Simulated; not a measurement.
Species: CH2N, charge 0, multiplicity 2. It need not be the lowest isomer of its formula. 
Coordinates optimised at B3LYP-D3(BJ)/def2-TZVP:
SMILES: [CH2][N]
```xyz
4

C     -0.0120     0.0143    -0.5005
N      0.0177    -0.0210     0.7362
H      0.8654     0.3150    -1.0886
H     -0.9171    -0.2537    -1.0620
```
Charge 0, spin multiplicity 2.

Basis-set convergence of Hartree-Fock and CCSD(T) correlation energies (hartree) with the program. Cores are frozen in the correlated levels unless marked. Open shells are spin-unrestricted. No spin-orbit coupling. Non-relativistic.

The UHF reference is spin-contaminated (<S^2> 0.18 over the pure value in the largest basis). 

| basis | functions | E(HF) | E(corr, CCSD(T)) |
|---|---|---|---|
| def2-SVPD | 56 | -93.36269 | -0.30585 |
| def2-TZVPPD | 108 | -93.46975 | -0.35724 |
| def2-QZVPPD | 192 | -93.47364 | -0.37622 |

Extrapolating the two largest sets (X = 3 and 4) as X^-3: E(corr) = (64·(-0.37622) - 27·(-0.35724))/37 = -0.3901 Eh, an estimate of the basis-set limit. The largest set recovers 96.4 % of it, the smallest 78.4 %.
